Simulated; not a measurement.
# Nudged elastic band run: C4H6O2

Input:

```yaml
crystal:
  periodic: [false, false, false]
  atoms:
    - { symbol: C, position_ang: [0.008144, -1.482578, 0.972407] }
    - { symbol: C, position_ang: [0.456029, -0.442401, 0.258304] }
    - { symbol: O, position_ang: [1.598411, 0.236209, 0.51567] }
    - { symbol: C, position_ang: [-0.260023, 0.152392, -0.9132] }
    - { symbol: C, position_ang: [-0.791404, 1.539499, -0.621897] }
    - { symbol: O, position_ang: [-1.852115, 1.943651, -1.010328] }
    - { symbol: H, position_ang: [-0.929648, -1.970817, 0.709134] }
    - { symbol: H, position_ang: [0.568425, -1.873863, 1.826278] }
    - { symbol: H, position_ang: [2.009456, -0.122722, 1.311007] }
    - { symbol: H, position_ang: [0.464488, 0.26127, -1.742081] }
    - { symbol: H, position_ang: [-1.088396, -0.479063, -1.258126] }
    - { symbol: H, position_ang: [-0.106467, 2.183422, -0.013067] }
basis:
  gaussian: { orbitals: def2-SVP }
hamiltonian:
  xc: pbe0
  dispersion: d4
neb:
  order_check: false
  images: 7
  f_tol: 0.03
  max_iterations: 60
  final_atoms:
    - { symbol: C, position_ang: [0.46579564, -1.46892014, 0.96383957] }
    - { symbol: C, position_ang: [0.5467558, -0.03920925, 0.50781278] }
    - { symbol: O, position_ang: [1.12503798, 0.81663736, 1.13235079] }
    - { symbol: C, position_ang: [-0.1415555, 0.30027533, -0.80518718] }
    - { symbol: C, position_ang: [-0.84715062, 1.63621026, -0.7639652] }
    - { symbol: O, position_ang: [-1.88476383, 1.8551906, -1.32503014] }
    - { symbol: H, position_ang: [-0.58621787, -1.73922372, 1.15178933] }
    - { symbol: H, position_ang: [1.05382418, -1.60513523, 1.87982234] }
    - { symbol: H, position_ang: [0.83017341, -2.14530997, 0.17427222] }
    - { symbol: H, position_ang: [0.66597761, 0.39439161, -1.5561069] }
    - { symbol: H, position_ang: [-0.83372278, -0.47555764, -1.16200695] }
    - { symbol: H, position_ang: [-0.31725401, 2.41564981, -0.16348965] }
  initial_path:
    images:
      - { positions_ang: [[0.008144, -1.482578, 0.972407], [0.456029, -0.442401, 0.258304], [1.598411, 0.236209, 0.51567], [-0.260023, 0.152392, -0.9132], [-0.791404, 1.539499, -0.621897], [-1.852115, 1.943651, -1.010328], [-0.929648, -1.970817, 0.709134], [0.568425, -1.873863, 1.826278], [2.009456, -0.122722, 1.311007], [0.464488, 0.26127, -1.742081], [-1.088396, -0.479063, -1.258126], [-0.106467, 2.183422, -0.013067]] }
      - { positions_ang: [[0.03794585, -1.45753673, 0.98535831], [0.47133392, -0.40886787, 0.26532203], [1.61147831, 0.26691665, 0.53746851], [-0.21887485, 0.16879785, -0.92211152], [-0.79639381, 1.53493179, -0.62790025], [-1.89552877, 1.89345516, -0.9315616], [-0.89988505, -1.9425771, 0.71773059], [0.58476702, -1.82516291, 1.84136862], [1.85672694, -0.31248639, 1.26475732], [0.48546727, 0.28332653, -1.74098895], [-1.05408973, -0.48187442, -1.26181173], [-0.10604709, 2.22607643, -0.09353032]] }
      - { positions_ang: [[0.06774769, -1.43249546, 0.99830963], [0.48663884, -0.37533473, 0.27234005], [1.62454562, 0.29762431, 0.55926702], [-0.1777267, 0.1852037, -0.93102304], [-0.80138361, 1.53036458, -0.6339035], [-1.93894254, 1.84325932, -0.8527952], [-0.8701221, -1.9143372, 0.72632718], [0.60110903, -1.77646282, 1.85645923], [1.70399787, -0.50225078, 1.21850764], [0.50644654, 0.30538306, -1.73989689], [-1.01978346, -0.48468585, -1.26549746], [-0.10562719, 2.26873086, -0.17399364]] }
      - { positions_ang: [[0.09754954, -1.4074542, 1.01126094], [0.50194376, -0.3418016, 0.27935808], [1.63761294, 0.32833196, 0.58106552], [-0.13657854, 0.20160956, -0.93993456], [-0.80637342, 1.52579737, -0.63990676], [-1.98235631, 1.79306348, -0.7740288], [-0.84035916, -1.88609729, 0.73492376], [0.61745105, -1.72776273, 1.87154985], [1.55126881, -0.69201516, 1.17225796], [0.52742581, 0.32743959, -1.73880484], [-0.98547718, -0.48749727, -1.26918319], [-0.10520728, 2.31138529, -0.25445697]] }
      - { positions_ang: [[0.12735138, -1.38241293, 1.02421225], [0.51724868, -0.30826847, 0.2863761], [1.65068025, 0.35903961, 0.60286403], [-0.09543039, 0.21801541, -0.94884608], [-0.81136323, 1.52123016, -0.64591001], [-2.02577008, 1.74286765, -0.6952624], [-0.81059621, -1.85785739, 0.74352035], [0.63379307, -1.67906263, 1.88664047], [1.39853974, -0.88177955, 1.12600827], [0.54840508, 0.34949612, -1.73771278], [-0.95117091, -0.4903087, -1.27286893], [-0.10478738, 2.35403972, -0.33492029]] }
      - { positions_ang: [[0.21196245, -1.40403973, 1.00911908], [0.52462546, -0.24100366, 0.34173527], [1.51926968, 0.47343905, 0.73523572], [-0.10696167, 0.23858039, -0.91293135], [-0.82031007, 1.54997519, -0.67542381], [-1.99051852, 1.77094838, -0.85270433], [-0.75450162, -1.82819898, 0.8455876], [0.73880084, -1.66058078, 1.88493594], [1.25644816, -1.19766216, 0.88807426], [0.57779821, 0.36071999, -1.69231131], [-0.92180888, -0.48662093, -1.24515343], [-0.15790404, 2.36944224, -0.29206263]] }
      - { positions_ang: [[0.29657351, -1.42566653, 0.99402591], [0.53200224, -0.17373886, 0.39709444], [1.38785911, 0.58783849, 0.86760741], [-0.11849295, 0.25914537, -0.87701663], [-0.82925692, 1.57872021, -0.70493761], [-1.95526696, 1.79902912, -1.01014627], [-0.69840704, -1.79854056, 0.94765484], [0.84380862, -1.64209893, 1.88323141], [1.11435657, -1.51354476, 0.65014025], [0.60719134, 0.37194386, -1.64690984], [-0.89244684, -0.48293317, -1.21743794], [-0.21102069, 2.38484476, -0.24920497]] }
      - { positions_ang: [[0.38118458, -1.44729334, 0.97893274], [0.53937902, -0.10647405, 0.45245361], [1.25644854, 0.70223793, 0.9999791], [-0.13002422, 0.27971035, -0.84110191], [-0.83820377, 1.60746524, -0.7344514], [-1.9200154, 1.82710986, -1.1675882], [-0.64231245, -1.76888214, 1.04972209], [0.9488164, -1.62361708, 1.88152687], [0.97226499, -1.82942737, 0.41220623], [0.63658447, 0.38316774, -1.60150837], [-0.86308481, -0.47924541, -1.18972245], [-0.26413735, 2.40024728, -0.20634731]] }
      - { positions_ang: [[0.46579564, -1.46892014, 0.96383957], [0.5467558, -0.03920925, 0.50781278], [1.12503798, 0.81663736, 1.13235079], [-0.1415555, 0.30027533, -0.80518718], [-0.84715062, 1.63621026, -0.7639652], [-1.88476383, 1.8551906, -1.32503014], [-0.58621787, -1.73922372, 1.15178933], [1.05382418, -1.60513523, 1.87982234], [0.83017341, -2.14530997, 0.17427222], [0.66597761, 0.39439161, -1.5561069], [-0.83372278, -0.47555764, -1.16200695], [-0.31725401, 2.41564981, -0.16348965]] }
```

Run as:

```bash
$ dft run input.yaml --threads 2 --pin off --max-ram 3072MiB --backend cpu --events-out ev --progress --plain --runs-dir out
```

Output, in part (warnings, iteration lines, the closing report on the highest movable image, with atoms numbered from 0):

```
NEB end point (image 0): max|allowed force component| = 1.024e-2 eV/Å (the criterion of neb.relax_end_points is 1.000e-2)
NEB end point (image 8): max|allowed force component| = 4.703e-3 eV/Å (the criterion of neb.relax_end_points is 1.000e-2)
NEB iter   1: max|band force component| = 1.212e1 eV/Å  barrier→ = 3.7922 eV  barrier← = 4.3304 eV  Δτ_max = 0.1902 Å  (255 SCF iters)
NEB iter   2: max|band force component| = 3.301e0 eV/Å  barrier→ = 2.9108 eV  barrier← = 3.4490 eV  Δτ_max = 0.1990 Å  (222 SCF iters)
NEB iter   3: max|band force component| = 3.114e0 eV/Å  barrier→ = 2.7077 eV  barrier← = 3.2459 eV  Δτ_max = 0.1999 Å  (233 SCF iters)
NEB iter   4: max|band force component| = 2.599e0 eV/Å  barrier→ = 2.7044 eV  barrier← = 3.2426 eV  Δτ_max = 0.2000 Å  (241 SCF iters)
NEB iter   5: max|band force component| = 1.697e0 eV/Å  barrier→ = 2.3973 eV  barrier← = 2.9355 eV  Δτ_max = 0.2000 Å  (227 SCF iters)
NEB iter   6: max|band force component| = 2.805e0 eV/Å  barrier→ = 2.2085 eV  barrier← = 2.7467 eV  Δτ_max = 0.1001 Å  (233 SCF iters)
NEB iter   7: max|band force component| = 2.058e0 eV/Å  barrier→ = 2.6044 eV  barrier← = 3.1426 eV  Δτ_max = 0.1015 Å  (223 SCF iters)
NEB iter   8: max|band force component| = 1.010e0 eV/Å  barrier→ = 2.8321 eV  barrier← = 3.3703 eV  Δτ_max = 0.2000 Å  (227 SCF iters)
NEB iter   9: max|band force component| = 2.165e0 eV/Å  barrier→ = 2.3946 eV  barrier← = 2.9328 eV  Δτ_max = 0.0993 Å  (219 SCF iters)
NEB iter  10: max|band force component| = 2.023e0 eV/Å  barrier→ = 1.8313 eV  barrier← = 2.3695 eV  Δτ_max = 0.1010 Å  (222 SCF iters)
NEB iter  11: max|band force component| = 1.676e0 eV/Å  barrier→ = 1.3646 eV  barrier← = 1.9028 eV  Δτ_max = 0.0994 Å  (223 SCF iters)
NEB iter  12: max|band force component| = 1.186e0 eV/Å  barrier→ = 1.3379 eV  barrier← = 1.8761 eV  Δτ_max = 0.0999 Å  (222 SCF iters)
NEB iter  13: max|band force component| = 1.295e0 eV/Å  barrier→ = 1.4695 eV  barrier← = 2.0077 eV  Δτ_max = 0.0498 Å  (220 SCF iters)
NEB iter  14: max|band force component| = 5.109e-1 eV/Å  barrier→ = 1.5376 eV  barrier← = 2.0758 eV  Δτ_max = 0.1001 Å  (226 SCF iters)
NEB iter  15: max|band force component| = 1.943e0 eV/Å  barrier→ = 1.4056 eV  barrier← = 1.9438 eV  CI = image 2  Δτ_max = 0.1004 Å  (225 SCF iters)
NEB iter  16: max|band force component| = 2.165e0 eV/Å  barrier→ = 1.4454 eV  barrier← = 1.9836 eV  CI = image 2  Δτ_max = 0.2000 Å  (226 SCF iters)
NEB iter  17: max|band force component| = 2.738e0 eV/Å  barrier→ = 1.8160 eV  barrier← = 2.3542 eV  CI = image 2  Δτ_max = 0.1977 Å  (217 SCF iters)
NEB iter  18: max|band force component| = 1.455e0 eV/Å  barrier→ = 2.3822 eV  barrier← = 2.9204 eV  CI = image 2  Δτ_max = 0.1985 Å  (225 SCF iters)
NEB iter  19: max|band force component| = 1.349e0 eV/Å  barrier→ = 2.4680 eV  barrier← = 3.0062 eV  CI = image 2  Δτ_max = 0.1599 Å  (228 SCF iters)
NEB iter  20: max|band force component| = 8.464e-1 eV/Å  barrier→ = 2.4364 eV  barrier← = 2.9745 eV  CI = image 2  Δτ_max = 0.0805 Å  (224 SCF iters)
NEB iter  21: max|band force component| = 3.924e-1 eV/Å  barrier→ = 2.4076 eV  barrier← = 2.9458 eV  CI = image 2  Δτ_max = 0.2000 Å  (223 SCF iters)
NEB iter  22: max|band force component| = 4.568e-1 eV/Å  barrier→ = 2.3970 eV  barrier← = 2.9352 eV  CI = image 2  Δτ_max = 0.0951 Å  (230 SCF iters)
NEB iter  23: max|band force component| = 2.005e-1 eV/Å  barrier→ = 2.3889 eV  barrier← = 2.9271 eV  CI = image 2  Δτ_max = 0.0484 Å  (227 SCF iters)
NEB iter  24: max|band force component| = 1.994e-1 eV/Å  barrier→ = 2.3842 eV  barrier← = 2.9224 eV  CI = image 2  Δτ_max = 0.0607 Å  (225 SCF iters)
NEB iter  25: max|band force component| = 1.945e-1 eV/Å  barrier→ = 2.3793 eV  barrier← = 2.9175 eV  CI = image 2  Δτ_max = 0.0893 Å  (226 SCF iters)
NEB iter  26: max|band force component| = 3.229e-1 eV/Å  barrier→ = 2.3730 eV  barrier← = 2.9112 eV  CI = image 2  Δτ_max = 0.0449 Å  (224 SCF iters)
NEB iter  27: max|band force component| = 2.944e-1 eV/Å  barrier→ = 2.3700 eV  barrier← = 2.9082 eV  CI = image 2  Δτ_max = 0.0448 Å  (229 SCF iters)
NEB iter  28: max|band force component| = 1.907e-1 eV/Å  barrier→ = 2.3670 eV  barrier← = 2.9052 eV  CI = image 2  Δτ_max = 0.0448 Å  (228 SCF iters)
NEB iter  29: max|band force component| = 3.466e-1 eV/Å  barrier→ = 2.3640 eV  barrier← = 2.9022 eV  CI = image 2  Δτ_max = 0.0224 Å  (226 SCF iters)
NEB iter  30: max|band force component| = 3.000e-1 eV/Å  barrier→ = 2.3628 eV  barrier← = 2.9010 eV  CI = image 2  Δτ_max = 0.0224 Å  (229 SCF iters)
NEB iter  31: max|band force component| = 1.337e-1 eV/Å  barrier→ = 2.3612 eV  barrier← = 2.8994 eV  CI = image 2  Δτ_max = 0.0449 Å  (233 SCF iters)
NEB iter  32: max|band force component| = 7.916e-2 eV/Å  barrier→ = 2.3590 eV  barrier← = 2.8972 eV  CI = image 2  Δτ_max = 0.0448 Å  (233 SCF iters)
NEB iter  33: max|band force component| = 6.979e-2 eV/Å  barrier→ = 2.3566 eV  barrier← = 2.8948 eV  CI = image 2  Δτ_max = 0.0448 Å  (224 SCF iters)
NEB iter  34: max|band force component| = 8.524e-2 eV/Å  barrier→ = 2.3549 eV  barrier← = 2.8931 eV  CI = image 2  Δτ_max = 0.0224 Å  (231 SCF iters)
NEB iter  35: max|band force component| = 2.663e-1 eV/Å  barrier→ = 2.3541 eV  barrier← = 2.8923 eV  CI = image 2  Δτ_max = 0.0112 Å  (228 SCF iters)
NEB iter  36: max|band force component| = 8.082e-2 eV/Å  barrier→ = 2.3537 eV  barrier← = 2.8919 eV  CI = image 2  Δτ_max = 0.0224 Å  (220 SCF iters)
NEB iter  37: max|band force component| = 1.060e-1 eV/Å  barrier→ = 2.3529 eV  barrier← = 2.8911 eV  CI = image 2  Δτ_max = 0.0112 Å  (232 SCF iters)
NEB iter  38: max|band force component| = 1.086e-1 eV/Å  barrier→ = 2.3525 eV  barrier← = 2.8907 eV  CI = image 2  Δτ_max = 0.0056 Å  (215 SCF iters)
NEB iter  39: max|band force component| = 2.950e-2 eV/Å  barrier→ = 2.3523 eV  barrier← = 2.8905 eV  CI = image 2  Δτ_max = 0.0000 Å  (382 SCF iters)
Total energy: -8321.11122546 eV, -305.7951972840 hartree
Atom 0 at     0.341437    -1.532717     0.974555 Å, force     0.011787    -0.003288     0.004938 eV/Å
Atom 1 at     0.460425    -0.335106     0.232160 Å, force     0.006010     0.002484    -0.007671 eV/Å
Atom 2 at     1.476452     0.325558     0.648731 Å, force    -0.014439     0.007486     0.009348 eV/Å
Atom 3 at    -0.347861     0.201438    -0.899716 Å, force     0.000841     0.013429     0.009368 eV/Å
Atom 4 at    -0.738071     1.653837    -0.670384 Å, force     0.003281    -0.016365    -0.005492 eV/Å
Atom 5 at    -1.814522     2.092467    -0.957868 Å, force    -0.001796     0.011055     0.002124 eV/Å
Atom 6 at    -0.172984    -2.421335     0.595786 Å, force    -0.000158     0.000766    -0.004983 eV/Å
Atom 7 at     0.146537    -1.326280     2.037508 Å, force    -0.002181    -0.002682    -0.000577 eV/Å
Atom 8 at     1.611483    -0.814988     1.207802 Å, force     0.001926    -0.005654    -0.001118 eV/Å
Atom 9 at     0.292295     0.208563    -1.802251 Å, force     0.000071    -0.012053    -0.001577 eV/Å
Atom 10 at    -1.245409    -0.392746    -1.108217 Å, force    -0.004973     0.004343     0.001210 eV/Å
Atom 11 at     0.067117     2.286308    -0.224007 Å, force    -0.000370     0.000479    -0.005571 eV/Å
Dipole moment:     0.103596    -0.276788    -0.074470 e Å
```

The run converged. The profile has 2 maxima (images 2, 6) with wells between them (image 4): this band takes more than one step, which may be the mechanism or a detour left from its start path. Neighbouring images differ by up to 2.8 eV, so the band resolves the path poorly. A vibrational analysis at the climbing image gives one clearly imaginary mode, 2139i cm⁻¹: a first-order saddle point. The orbitals stay closed-shell, which can raise the energy where a bond breaks towards radicals; this wasn't checked here.

Final band (atoms are numbered from 1 in the order of the input):

```json
{"image": "0", "path coordinate (Å)": "0.00", "energy (kJ/mol)": "0.0", "O3–H9 (Å)": "0.96", "C1–H9 (Å)": "2.44"}
{"image": "1", "path coordinate (Å)": "0.85", "energy (kJ/mol)": "33.7", "O3–H9 (Å)": "0.97", "C1–H9 (Å)": "2.18"}
{"image": "2", "path coordinate (Å)": "1.69", "energy (kJ/mol)": "227.0", "O3–H9 (Å)": "1.28", "C1–H9 (Å)": "1.48"}
{"image": "3", "path coordinate (Å)": "2.76", "energy (kJ/mol)": "-44.9", "O3–H9 (Å)": "2.41", "C1–H9 (Å)": "1.10"}
{"image": "4", "path coordinate (Å)": "3.82", "energy (kJ/mol)": "-51.8", "O3–H9 (Å)": "2.53", "C1–H9 (Å)": "1.10"}
{"image": "5", "path coordinate (Å)": "4.89", "energy (kJ/mol)": "-48.8", "O3–H9 (Å)": "2.60", "C1–H9 (Å)": "1.10"}
{"image": "6", "path coordinate (Å)": "5.96", "energy (kJ/mol)": "-48.2", "O3–H9 (Å)": "2.83", "C1–H9 (Å)": "1.10"}
{"image": "7", "path coordinate (Å)": "7.04", "energy (kJ/mol)": "-50.5", "O3–H9 (Å)": "3.06", "C1–H9 (Å)": "1.10"}
{"image": "8", "path coordinate (Å)": "8.11", "energy (kJ/mol)": "-51.9", "O3–H9 (Å)": "3.13", "C1–H9 (Å)": "1.10"}
```

The run took 10 min on 2 threads of Intel(R) Xeon(R) Platinum 8488C (Sapphire Rapids), with other jobs on the host, peak memory 0.28 GiB.
